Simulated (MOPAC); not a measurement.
# CH4Si (SMILES C[SiH]) at PM6-D3

Wanted: a structure relaxation of CH4Si. 

The results are computed with MOPAC 23.2.5.

7 further runs of the same task are left out: 1 that didn't finish, 6 set aside as unsound or not needed.

**1. The system as given**

CH4Si has 6 atoms, charge 0, and is taken as a singlet. As SMILES, `C[SiH]`. All atoms were displaced at random from a relaxed shape. The run starts from this shape.

Bond lengths: C1–Si2 1.908 Å, C1–H3 1.105 Å, C1–H4 1.107 Å, C1–H5 1.094 Å, Si2–H6 1.543 Å. Angles: C1–Si2–H6 94.0°, Si2–C1–H3 109.7°, Si2–C1–H4 113.2°, Si2–C1–H5 110.0°, H3–C1–H4 110.0°, H3–C1–H5 104.7°, H4–C1–H5 108.9°.

**2. A geometry optimisation at PM6-D3**

Contents of mol.mop:

```
PM6-D3 SINGLET BONDS MULLIK CYCLES=300 GNORM=0.01 DISP EF THREADS=1 AUX(PRECISION=6)
optimise of CH4Si
C[SiH]
C     -0.092318    -0.367904    -0.380489
Si     0.925728     0.207798     1.127060
H     -1.164587    -0.402029    -0.114840
H      0.230641    -1.350154    -0.776227
H     -0.028869     0.374665    -1.180779
H      0.144196     1.528634     1.285037
```

The run is started by

```console
mopac mol.mop
```

mol.out:

```text
MOPAC v23.2.5
PM6-D3 CALCULATION RESULTS
[...]
 *  GNORM      - EXIT WHEN GRADIENT NORM DROPS BELOW 0.010
[...]
           Empirical Formula: C H4 Si  =     6 atoms
      MOLECULAR POINT GROUP   :   Cs
[...]
 CYCLE:     1 TIME:   0.008 TIME LEFT:  2.00D  GRAD.:    22.056 HEAT:  55.36277
[...]
 CYCLE:    43 TIME:   0.004 TIME LEFT:  2.00D  GRAD.:     0.096 HEAT:  53.84076
[...]
     SCF FIELD WAS ACHIEVED
[...]
                              SUM =         53.84076 KCAL/MOL = FINAL HEAT OF FORMATION
          TOTAL ENERGY            =       -247.41916 EV
          ELECTRONIC ENERGY       =       -601.35810 EV
          CORE-CORE REPULSION     =        353.93894 EV
          COSMO AREA              =         94.47 SQUARE ANGSTROMS
          COSMO VOLUME            =         81.77 CUBIC ANGSTROMS
          GRADIENT NORM           =          0.09584          =       0.03912 PER ATOM
          IONIZATION POTENTIAL    =          7.422255 EV
          HOMO LUMO ENERGIES (EV) =         -7.422 -1.504
          NO. OF FILLED LEVELS    =          6
          MOLECULAR WEIGHT        =         44.1281         POINT GROUP:  Cs
[...]
                             CARTESIAN COORDINATES
   1    C       -0.098417054    -0.367158163    -0.387302220
   2   Si        0.902415486     0.222700682     1.111595436
   3    H       -1.173567119    -0.464688215    -0.173745758
   4    H        0.251505394    -1.351658635    -0.733206211
   5    H       -0.024210240     0.319824722    -1.244207541
   6    H        0.271768681     1.566395680     1.469504095
           Empirical Formula: C H4 Si  =     6 atoms
      MOLECULAR POINT GROUP   :   Cs
[...]
              NET ATOMIC CHARGES AND DIPOLE CONTRIBUTIONS
  ATOM NO.   TYPE          CHARGE      No. of ELECS.   s-Pop       p-Pop       d-Pop
    1          C          -0.806322        4.8063     1.08588     3.72045
    2         Si           0.226038        3.7740     1.75269     1.73521     0.28606
    3          H           0.194506        0.8055     0.80549
    4          H           0.198294        0.8017     0.80171
    5          H           0.194745        0.8053     0.80526
    6          H          -0.007260        1.0073     1.00726
 DIPOLE           X         Y         Z       TOTAL
 POINT-CHG.     0.472     0.187     0.631     0.810
 HYBRID        -1.550     0.195    -1.480     2.152
 SUM           -1.079     0.382    -0.849     1.425
[...]
 * JOB ENDED NORMALLY *
[...]
```

Wall time 0.18 s (1 thread of Arm Neoverse N1, shared host).

Step by step:

```tsv
step	energy from the first frame kept (eV)	largest force (eV/Å)
0	0.0000	0.5504
2	-0.0300	0.6207
4	-0.0586	0.1977
6	-0.0628	0.0978
8	-0.0653	0.0834
10	-0.0658	0.0125
12	-0.0658	0.0021
14	-0.0658	0.0025
16	-0.0656	0.0364
18	-0.0659	0.0025
20	-0.0659	0.0064
22	-0.0659	0.0105
24	-0.0659	0.0086
26	-0.0659	0.0028
28	-0.0660	0.0021
30	-0.0660	0.0016
32	-0.0660	0.0008
34	-0.0660	0.0004
36	-0.0660	0.0004
38	-0.0660	0.0009
40	-0.0660	0.0008
42	-0.0660	0.0029
```

After the run. Bond lengths: C1–Si2 1.896 Å, C1–H3 1.100 Å, C1–H4 1.101 Å, C1–H5 1.101 Å, Si2–H6 1.527 Å. Angles: C1–Si2–H6 103.9°, Si2–C1–H3 112.9°, Si2–C1–H4 111.0°, Si2–C1–H5 112.7°, H3–C1–H4 107.0°, H3–C1–H5 105.8°, H4–C1–H5 107.0°.

**3. What came out**

At PM6-D3:

| quantity | value |
| --- | --- |
| total energy at the end | -9.09249 Eh |
| dipole moment | 1.42 D |
| HOMO energy | -7.42 eV |
| LUMO energy | -1.50 eV |
| HOMO–LUMO gap | 5.92 eV |
| dispersion energy | -1.15 kJ/mol |
| heat of formation | 53.8 kcal/mol |

In words: At the final geometry: Bond lengths: C1–Si2 1.896 Å, C1–H3 1.100 Å, C1–H4 1.101 Å, C1–H5 1.101 Å, Si2–H6 1.527 Å. Angles: C1–Si2–H6 103.9°, Si2–C1–H3 112.9°, Si2–C1–H4 111.0°, Si2–C1–H5 112.7°, H3–C1–H4 107.0°, H3–C1–H5 105.8°, H4–C1–H5 107.0°. The optimisation took 42 steps and changed the energy by -0.066 eV. Mulliken charges run from -1.03 on C1 to +0.33 on Si2.
